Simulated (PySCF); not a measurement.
CHCl3, triplet, at the geometry of the source list (a higher spin typed on purpose: for a closed-shell molecule this is an excited state).

Here is a job for PySCF.
```python
from pyscf import gto, scf

mol = gto.M(
    atom='''
Cl   -0.800000    1.481100   -0.435100
C     0.002900    0.001100    0.115800
Cl   -0.902500   -1.429700   -0.405600
Cl    1.668900   -0.063700   -0.483400
H     0.030600    0.011200    1.208400
''',
    basis='sto-3g',
    charge=0,
    spin=2,
    verbose=4,
)

mf = scf.UHF(mol)
mf.kernel()
```

### Question
Estimate the dipole moment that HF/STO-3G (PySCF) returns for this input.

### Answer
2.33 D

### Question
What <S^2> does HF/STO-3G give?

### Answer
2.020

### Question
Predict the HOMO energy from HF/STO-3G.

### Answer
-2.89 eV

### Question
What Mulliken (on the basis functions themselves) charges in atom order does HF/STO-3G give?

### Answer
Cl1 -0.07, C2 0.04, Cl3 -0.07, Cl4 -0.07, H5 0.18

### Question
Predict the total energy from HF/STO-3G.

### Answer
-1401.349049 Ha

### Question
Predict the nuclear repulsion energy from HF/STO-3G.

### Answer
263.2719 Eh

These values belong to the state on which the SCF converged, which isn't shown to be the lowest.
